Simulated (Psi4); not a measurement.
# UB3LYP/6-31G(d) (spherical functions) run of [C4H2]+ (SMILES C#C[C]=[CH+])

Aim: the vertical electron affinity of [C4H2]+ at UB3LYP/6-31G* (spherical functions), from 2 runs. 

The results are computed with Psi4 1.11.

## (1) The molecule

[C4H2]+: 6 atoms, total charge +1, spin state doublet. SMILES: `C#C[C]=[CH+]`. The coordinates come from a GFN2-xTB relaxation.

Bond lengths: C1–C2 1.231 Å, C2–C3 1.334 Å, C3–C4 1.231 Å, C1–H5 1.065 Å, C4–H6 1.065 Å. Angles: C1–C2–C3 175.2°, C2–C3–C4 174.4°, C2–C1–H5 177.4°, C3–C4–H6 178.1°.

## (2) A single-point energy at UB3LYP/6-31G(d) (spherical functions)

File run.py:

```python
import psi4

psi4.set_memory('1600 MB')
psi4.set_num_threads(1)
psi4.set_output_file('psi4.out', False)

geom = psi4.geometry("""
1 2
C      1.819810    -0.389410    -0.346970
C      0.639370    -0.067610    -0.212330
C     -0.643770     0.212280     0.021650
C     -1.821170     0.395140     0.330330
H      2.840800    -0.682740    -0.418180
H     -2.835040     0.532340     0.625480
symmetry c1
""")

psi4.set_options({
    'reference': 'uks',
    'puream': True,
    'e_convergence': 1e-09,
    'd_convergence': 1e-08,
    'scf_type': 'pk',
    'dft_radial_points': 99,
    'dft_spherical_points': 590,
    'maxiter': 200,
})

energy_value, wavefunction = psi4.energy('b3lyp/6-31G*', molecule=geom, return_wfn=True)
psi4.oeprop(wavefunction, 'LOWDIN_CHARGES', 'QUADRUPOLE', 'MAYER_INDICES', title='B3LYP')
print(f'total energy {energy_value:.8f} hartree = {energy_value * 27.211386:.5f} eV')
```

Launch:

```bash
$ python run.py
```

psi4.out:

```text
Psi4 1.11 release

   => Loading Basis Set <=

    Name: 6-31G*
    Role: ORBITAL
    Keyword: BASIS

         ---------------------------------------------------------
                                   SCF
                              UKS Reference
                        1 Threads,   1525 MiB Core
         ---------------------------------------------------------

  ==> Geometry <==

    Molecular point group: c1
    Full point group: C1

    Geometry (in Angstrom), charge = 1, multiplicity = 2:

       Center              X                  Y                   Z               Mass
    ------------   -----------------  -----------------  -----------------  -----------------
         C            1.821075902327    -0.422464116322    -0.301405904204    12.000000000000
         C            0.640635902327    -0.100664116322    -0.166765904204    12.000000000000
         C           -0.642504097673     0.179225883678     0.067214095796    12.000000000000
         C           -1.819904097673     0.362085883678     0.375894095796    12.000000000000
         H            2.842065902327    -0.715794116322    -0.372615904204     1.007825032230
         H           -2.833774097673     0.499285883678     0.671044095796     1.007825032230

  Running in c1 symmetry.

[... 131 lines left out ...]
   @UKS iter SAD:  -152.78469804274258   -1.52785e+02   0.00000e+00
[... 4 lines left out ...]
   @UKS iter   5:  -153.12528737947619   -1.13945e-04   5.68640e-05 DIIS
[... 4 lines left out ...]
   @UKS iter  10:  -153.12531995881420   -1.00015e-08   8.52647e-07 DIIS
[... 4 lines left out ...]
   @UKS iter  15:  -153.12531996122965   -1.02034e-11   1.38176e-08 DIIS
[... 4 lines left out ...]
   @UKS iter  20:  -153.12531996169633   -2.74838e-10   1.31290e-08 DIIS
[... 4 lines left out ...]
  Energy and wave function converged.
[... 12 lines left out ...]
   @S   Observed:                5.000000000E-01
[... 48 lines left out ...]
    Two-Electron Energy =                 137.8958213382942120
[... 27 lines left out ...]
 Dipole X            :         -0.0050477            0.0077733            0.0027256
[... 21 lines left out ...]
 Dipole Z            :         -0.1762778            0.2797673            0.1034895
[... 56 lines left out ...]
                 6

    1    -0.00170868490228
    2    -0.00334140048326
    3     0.04433399959825
    4     0.39128799782081
    5     0.00016219498886
    6     0.00000000000000

  Beta Contribution:
  Irrep: 1 Size: 6 x 6

                 1                   2                   3                   4                   5

    1     0.00000000000000     0.93972050644886    -0.03183726347865     0.17168343970413     0.39120645508631
    2     0.93972050644886     0.00000000000000     0.45361953486116    -0.03147771589485     0.05659667253583
    3    -0.03183726347865     0.45361953486116     0.00000000000000     0.95348490868451    -0.00383011246857
    4     0.17168343970413    -0.03147771589485     0.95348490868451     0.00000000000000    -0.00238044574917
    5     0.39120645508631     0.05659667253583    -0.00383011246857    -0.00238044574917     0.00000000000000
    6    -0.00243802433919    -0.00341922516139     0.05475844883056     0.39245936628696     0.00021600859252

                 6

    1    -0.00243802433919
    2    -0.00341922516139
    3     0.05475844883056
    4     0.39245936628696
    5     0.00021600859252
    6     0.00000000000000

  Atomic Valences:

 #  #
 Irrep: 1
      1:    3.200464768112059
      2:    2.866169798615366
      3:    2.888510013178336
      4:    3.230629594366131
      5:    0.872705375258269
      6:    0.872310681231848
```

On the terminal:

```text
Memory set to   1.490 GiB by Python driver.
  Threads set to 1 by Python driver.
total energy -153.12531996 hartree = -4166.75219 eV
```

Run time: 22 s. Hardware: 1 thread of Intel Xeon Platinum 8488C (Sapphire Rapids), shared host; peak memory 0.73 GiB.

## (3) Singlet neutral C4H2, same level

File c4h2.json:

```json
{
 "schema_name": "qcschema_input",
 "schema_version": 1,
 "molecule": {
  "schema_name": "qcschema_molecule",
  "schema_version": 2,
  "symbols": ["C", "C", "C", "C", "H", "H"],
  "geometry": [3.4389425, -0.73587825, -0.65567827, 1.20823419, -0.12776438, -0.40124555, -1.21654899, 0.40115106, 0.04091257, -3.44151253, 0.74670638, 0.62423323, 5.36833397, -1.29019161, -0.79024567, -5.35744915, 1.00597681, 1.1819859],
  "molecular_charge": 0,
  "molecular_multiplicity": 1,
  "fix_symmetry": "c1"
 },
 "driver": "energy",
 "model": {
  "method": "b3lyp",
  "basis": "6-31G*"
 },
 "keywords": {
  "puream": true,
  "e_convergence": 1e-09,
  "d_convergence": 1e-08,
  "scf_type": "pk",
  "dft_radial_points": 99,
  "dft_spherical_points": 590,
  "scf_properties": ["MAYER_INDICES", "QUADRUPOLE", "MULLIKEN_CHARGES"]
 }
}
```

Launch:

```bash
$ psi4 --qcschema c4h2.json -n 1 --memory 1600MB
```

stdout, shortened:

```text
[...]
                   'protocols': {'error_correction': {'default_policy': True, 'policies': None},
[... 168 lines left out ...]
[...]
   @RKS iter   3:  -153.43052589768840   -1.32740e-01   4.90895e-03 ADIIS/DIIS
[...]
   @RKS iter   9:  -153.47468399808997   -2.54545e-10   5.99468e-08 DIIS
[...]
  Mulliken Charges: (a.u.)
   Center  Symbol    Alpha    Beta     Spin     Total
       1     C     3.41327  3.41327  0.00000 -0.82655
       2     C     2.69739  2.69739  0.00000  0.60523
       3     C     2.71438  2.71438  0.00000  0.57124
       4     C     3.40348  3.40348  0.00000 -0.80695
       5     H     0.38557  0.38557  0.00000  0.22886
       6     H     0.38591  0.38591  0.00000  0.22818
   Total alpha = 13.00000, Total beta = 13.00000, Total charge = -0.00000
  Mayer Bond Indices:
[...]
```

The result, in JSON:

```text
{
 "driver": "energy",
 "model": {
  "method": "b3lyp",
  "basis": "6-31G*"
 },
 "success": true,
 "return_result": -153.4746839980966,
 "properties": {
  "calcinfo_nbasis": 60,
  "calcinfo_nmo": 60,
  "calcinfo_nalpha": 13,
  "calcinfo_nbeta": 13,
  "calcinfo_natom": 6,
  "nuclear_repulsion_energy": 77.02093960209979,
  "return_energy": -153.4746839980966,
  "scf_one_electron_energy": -357.4635098691711,
  "scf_two_electron_energy": 145.01742795288837,
  "scf_xc_energy": -18.049541683913617,
  "scf_dipole_moment": [0.0010138275098057203, -0.053639253041191104, 0.07949896502363624],
  "scf_total_energy": -153.4746839980966,
  "scf_iterations": 11
 }
}
```

Wall time 8.7 s (1 thread of Intel Xeon Platinum 8488C (Sapphire Rapids), shared host); peak memory 0.73 GiB.

## (4) Summary of results

Level: UB3LYP/6-31G* (spherical functions).

| quantity | value |
| --- | --- |
| doublet [C4H2]+: total energy | -153.12532 Eh |
| doublet [C4H2]+: HOMO energy (highest over α and β) | -14.08 eV |
| doublet [C4H2]+: LUMO energy (lowest over α and β) | -12.13 eV |
| doublet [C4H2]+: ⟨S²⟩ | 0.766 |
| singlet neutral C4H2: total energy | -153.47468 Eh |
| singlet neutral C4H2: dipole moment | 0.24 D |
| singlet neutral C4H2: HOMO energy | -6.88 eV |
| singlet neutral C4H2: LUMO energy | -0.76 eV |
| singlet neutral C4H2: HOMO–LUMO gap | 6.12 eV |
| vertical electron affinity (to the singlet neutral) | 9.507 eV |

In words: At fixed nuclei the extra electron is bound by 9.51 eV (219 kcal/mol). Mulliken charges (singlet neutral C4H2) run from -0.83 on C1 to +0.61 on C2; they depend strongly on the basis.
